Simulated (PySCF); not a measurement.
Species: beta-butyrolactone, C4H6O2.
Numbering: `[CH3:1][C@H:2]1[CH2:3][C:4](=[O:5])[O:6]1`

NICS = −σ at a ghost point: NICS(0) at the centroid of the ring atoms, NICS(1) 1 Å to either side along the normal of their mean plane, zz for the tensor component along that normal. Level: GIAO B97-2/pcSseg-2 (PySCF, non-relativistic, gas phase) on the PBE0-D3(BJ)/def2-SVP geometry, one conformer.

Ring bond lengths (Å): C2–C3 1.533, C3–C4 1.519, C4–O6 1.358, O6–C2 1.457.

**Question.** Give the NICS values of each ring in ppm.

**Answer.** 
| ring | type | NICS(0) | NICS(1), two faces | NICS(1)zz, two faces | rms pucker (Å) | centre to ring atoms, mean (Å) |
| --- | --- | --- | --- | --- | --- | --- |
| C2–C3–C4–O6 | 4-membered ring with O; formal bonds all single | -2.5 | -1.7 / -1.3 | -0.1 / -1.3 | 0.00 | 1.04 |

**Question.** What can be read from them?

**Answer.** 
- C2–C3–C4–O6: mean NICS(1)zz -0.7 ppm, near zero. C2, C3 have four or more neighbours, and the NICS criterion for π rings isn't applied.

**Question.** How shielded are the nuclei of the rings and their hydrogens (means over atoms taken as equivalent)?

**Answer.** 
| atoms | environment | σ isotropic (ppm) |
| --- | --- | --- |
| C2 | sp3 carbon bound to oxygen | 114.8 |
| C3 | sp3 carbon next to a carbonyl | 137.5 |
| C4 | ester carbonyl carbon | 13.5 |
| O6 | ester single-bonded oxygen | 18.2 |
| H on C2 | methine hydrogen | 27.08 |
| H on C3 | methylene hydrogen | 28.59 |
| H on C3 | methylene hydrogen | 28.09 |

**Question.** How do the values depend on the level or the medium?

**Answer.** 
```tsv
level	NICS(0), C2–C3–C4–O6	mean NICS(1)zz, C2–C3–C4–O6
B97-2/pcSseg-2, gas	-2.5	-0.7
PBE0/pcSseg-1, gas	-3.1	-1.1
```

The geometry is the same throughout.

Wall times with 12 atoms in the input: PBE0/pcSseg-1 NMR shielding, 9.8 s; B97-2/pcSseg-2 NMR shielding, 42 s. They ran on one thread (processor not recorded). Each time covers all that its run computed.
